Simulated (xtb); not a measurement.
# C2H6N2 (SMILES C=C(N)N): GFN2-xTB


The results are computed with xtb 6.7.1.

4 further runs of the same task are left out: 4 set aside as unsound or not needed.

## 1. Starting point

The species is C2H6N2 (10 atoms), meant as a singlet with charge 0. SMILES: `C=C(N)N`. Geometry: optimised at GFN2-xTB. This is one conformer, not always the lowest.

Bond lengths: C1–C2 1.333 Å, C2–N3 1.396 Å, C2–N4 1.397 Å, C1–H5 1.073 Å, C1–H6 1.074 Å, N3–H7 1.011 Å, N3–H8 1.009 Å, N4–H9 1.011 Å, N4–H10 1.009 Å. Some angles: C1–C2–N3 123.4°, C1–C2–N4 123.4°, N3–C2–N4 113.2°, C2–C1–H5 121.3°, C2–C1–H6 121.4°, C2–N3–H7 113.5°, C2–N3–H8 113.1°, C2–N4–H9 113.5°, C2–N4–H10 113.1°, H5–C1–H6 117.3°.

## 2. Energy and forces at GFN2-xTB

in.coord reads:

```
$coord angs
    -1.2437700     0.3131300    -0.4029200  C
    -0.0104800    -0.0012900    -0.0058000  C
     0.7254500    -1.0580200    -0.5457300  N
     0.6772600     0.6937100     0.9919500  N
    -1.7746900    -0.2964900    -1.1091700  H
    -1.7466500     1.1851600    -0.0283700  H
     1.3423400    -1.5016700     0.1205300  H
     0.1538300    -1.7287800    -1.0369500  H
     1.6746600     0.7392500     0.8359300  H
     0.2851600     1.6039000     1.1834300  H
$end
```

The run is started by

```bash
$ xtb in.coord -c 0 -u 0 --grad --gfn 2 > xtb.out 2> xtb.err
```

What it wrote:

```text
* xtb version 6.7.1
[...]
          :  # basis functions                  22          :
[...]
          :  # electrons                        24          :
[...]
          :  Hamiltonian                  GFN2-xTB          :
[...]
          :  net charge                          0          :
          :  unpaired electrons                  0          :
[...]
   *** convergence criteria satisfied after 10 iterations ***
[...]
         ::                     SUMMARY                     ::
         :::::::::::::::::::::::::::::::::::::::::::::::::::::
         :: total energy             -13.144420571318 Eh    ::
         :: gradient norm              0.000926981187 Eh/a0 ::
         :: HOMO-LUMO gap              4.943938827901 eV    ::
         ::.................................................::
         :: SCC energy               -13.340161139664 Eh    ::
         :: -> isotropic ES            0.021922405798 Eh    ::
         :: -> anisotropic ES          0.004822671014 Eh    ::
         :: -> anisotropic XC          0.010150960242 Eh    ::
         :: -> dispersion             -0.004324409466 Eh    ::
         :: repulsion energy           0.195740568346 Eh    ::
         :: add. restraining           0.000000000000 Eh    ::
         :: total charge              -0.000000000000 e     ::
         :::::::::::::::::::::::::::::::::::::::::::::::::::::
[...]
        12        2.0000           -0.3346638              -9.1067 (HOMO)
        13                         -0.1529774              -4.1627 (LUMO)
[...]
     #   Z          covCN         q      C6AA      α(0)
     1   6 C        2.845    -0.180    32.701     9.372
     2   6 C        2.799     0.136    25.008     8.192
     3   7 N        2.642    -0.309    27.944     7.851
     4   7 N        2.642    -0.309    27.958     7.853
     5   1 H        0.926     0.017     2.780     2.607
     6   1 H        0.926     0.017     2.782     2.608
     7   1 H        0.860     0.157     1.353     1.822
     8   1 H        0.860     0.157     1.356     1.824
     9   1 H        0.860     0.157     1.355     1.823
    10   1 H        0.860     0.157     1.358     1.825
[...]
     #   Z sym  total        # sym  WBO       # sym  WBO       # sym  WBO
 ---------------------------------------------------------------------------
     1   6 C    3.939 --     2 C    1.744     6 H    0.978     5 H    0.978
                             3 N    0.101     4 N    0.100
     2   6 C    3.954 --     1 C    1.744     3 N    1.102     4 N    1.101
     3   7 N    3.169 --     2 C    1.102     8 H    0.958     7 H    0.954
                             1 C    0.101
     4   7 N    3.167 --     2 C    1.101    10 H    0.958     9 H    0.954
                             1 C    0.100
     5   1 H    1.000 --     1 C    0.978
     6   1 H    1.000 --     1 C    0.978
     7   1 H    0.975 --     3 N    0.954
     8   1 H    0.975 --     3 N    0.958
     9   1 H    0.975 --     4 N    0.954
    10   1 H    0.976 --     4 N    0.958
[...]
molecular dipole:
                 x           y           z       tot (Debye)
 q only:        0.515      -0.132       0.165
   full:        0.508      -0.128       0.163       1.394
molecular quadrupole (traceless):
[...]
          | TOTAL ENERGY              -13.144420571318 Eh   |
          | GRADIENT NORM               0.000926981187 Eh/α |
          | HOMO-LUMO GAP               4.943938827901 eV   |
           -------------------------------------------------
[...]
```

Standard error:

```text
normal termination of xtb
```

It took 0.029 s on 1 thread of Intel Xeon 6975P-C (Granite Rapids), shared host.

## 3. Energy and gradient at GFN2-xTB (ddCOSMO chcl3)

coord reads:

```
$coord angs
    -1.2437700     0.3131300    -0.4029200  C
    -0.0104800    -0.0012900    -0.0058000  C
     0.7254500    -1.0580200    -0.5457300  N
     0.6772600     0.6937100     0.9919500  N
    -1.7746900    -0.2964900    -1.1091700  H
    -1.7466500     1.1851600    -0.0283700  H
     1.3423400    -1.5016700     0.1205300  H
     0.1538300    -1.7287800    -1.0369500  H
     1.6746600     0.7392500     0.8359300  H
     0.2851600     1.6039000     1.1834300  H
$end
```

The run is started by

```bash
$ xtb coord --cosmo chcl3 --grad --parallel 1 | tee run.log
```

What it wrote:

```text
* xtb version 6.7.1
[...]
      * Solvation model:               COSMO
        Solvent                        chcl3
[...]
        Solvent mass                       1.1938E+02 g/mol
[...]
          :  # basis functions                  22          :
[...]
          :  # electrons                        24          :
[...]
          :  Hamiltonian                  GFN2-xTB          :
[...]
          :  net charge                          0          :
          :  unpaired electrons                  0          :
[...]
   *** convergence criteria satisfied after 11 iterations ***
[...]
         ::                     SUMMARY                     ::
         :::::::::::::::::::::::::::::::::::::::::::::::::::::
         :: total energy             -13.163210766536 Eh    ::
         :: total w/o Gsasa/hb       -13.146826703437 Eh    ::
         :: gradient norm              0.007025032393 Eh/a0 ::
         :: HOMO-LUMO gap              4.935062009731 eV    ::
         ::.................................................::
         :: SCC energy               -13.358951334881 Eh    ::
         :: -> isotropic ES            0.023846438647 Eh    ::
         :: -> anisotropic ES          0.004788701059 Eh    ::
         :: -> anisotropic XC          0.010093314738 Eh    ::
         :: -> dispersion             -0.004332006741 Eh    ::
         :: -> Gsolv                  -0.019218880219 Eh    ::
         ::    -> Gelec               -0.002834817120 Eh    ::
         ::    -> Gsasa               -0.016384063098 Eh    ::
         ::    -> Ghb                  0.000000000000 Eh    ::
         ::    -> Gshift               0.000000000000 Eh    ::
[...]
        12        2.0000           -0.3366522              -9.1608 (HOMO)
        13                         -0.1552920              -4.2257 (LUMO)
[...]
     #   Z          covCN         q      C6AA      α(0)
     1   6 C        2.845    -0.188    32.922     9.403
     2   6 C        2.799     0.133    25.080     8.204
     3   7 N        2.642    -0.315    28.102     7.873
     4   7 N        2.642    -0.315    28.116     7.875
     5   1 H        0.926     0.006     2.963     2.692
     6   1 H        0.926     0.005     2.965     2.693
     7   1 H        0.860     0.174     1.248     1.750
     8   1 H        0.860     0.163     1.315     1.796
     9   1 H        0.860     0.174     1.250     1.751
    10   1 H        0.860     0.163     1.317     1.798
[...]
     #   Z sym  total        # sym  WBO       # sym  WBO       # sym  WBO
 ---------------------------------------------------------------------------
     1   6 C    3.930 --     2 C    1.731     6 H    0.978     5 H    0.978
                             3 N    0.103     4 N    0.102
     2   6 C    3.960 --     1 C    1.731     3 N    1.112     4 N    1.111
     3   7 N    3.175 --     2 C    1.112     8 H    0.956     7 H    0.948
                             1 C    0.103
     4   7 N    3.173 --     2 C    1.111    10 H    0.956     9 H    0.948
                             1 C    0.102
     5   1 H    1.000 --     1 C    0.978
     6   1 H    1.000 --     1 C    0.978
     7   1 H    0.970 --     3 N    0.948
     8   1 H    0.973 --     3 N    0.956
     9   1 H    0.970 --     4 N    0.948
    10   1 H    0.974 --     4 N    0.956
[...]
molecular dipole:
                 x           y           z       tot (Debye)
 q only:        0.694      -0.177       0.222
   full:        0.640      -0.162       0.205       1.758
molecular quadrupole (traceless):
[...]
          | TOTAL ENERGY              -13.163210766536 Eh   |
          | GRADIENT NORM               0.007025032393 Eh/α |
          | HOMO-LUMO GAP               4.935062009731 eV   |
           -------------------------------------------------
[...]
```

Standard error:

```text
normal termination of xtb
```

It took 0.082 s on 1 thread of Intel Xeon 6975P-C (Granite Rapids), shared host.

## 4. Results

Level: GFN2-xTB.

```
                                        quantity          value
                         gas phase: total energy   -13.14442 Eh
                        gas phase: dipole moment         1.39 D
                          gas phase: HOMO energy       -9.11 eV
                          gas phase: LUMO energy       -4.16 eV
                        gas phase: HOMO–LUMO gap        4.94 eV
                    gas phase: dispersion energy  -11.35 kJ/mol
             gas phase: largest force on an atom     0.027 eV/Å
       gas phase: mean polarisability (D4 model)     45.8 bohr³
                    ddCOSMO, chcl3: total energy   -13.16321 Eh
                   ddCOSMO, chcl3: dipole moment         1.76 D
                     ddCOSMO, chcl3: HOMO energy       -9.16 eV
                     ddCOSMO, chcl3: LUMO energy       -4.23 eV
                   ddCOSMO, chcl3: HOMO–LUMO gap        4.94 eV
               ddCOSMO, chcl3: dispersion energy  -11.37 kJ/mol
      ddCOSMO, chcl3: solvent term in the energy   -50.5 kJ/mol
        ddCOSMO, chcl3: largest force on an atom     0.310 eV/Å
  ddCOSMO, chcl3: mean polarisability (D4 model)     45.8 bohr³
energy change from gas to solvent at fixed shape      -0.511 eV
```

**Reading.** The solvent model (ddCOSMO, chcl3) lowers the energy by 0.51 eV (−49.3 kJ/mol) at the same shape. The largest force (ddCOSMO, chcl3) is 0.31 eV/Å: the shape isn't a stationary point for this species at this level.
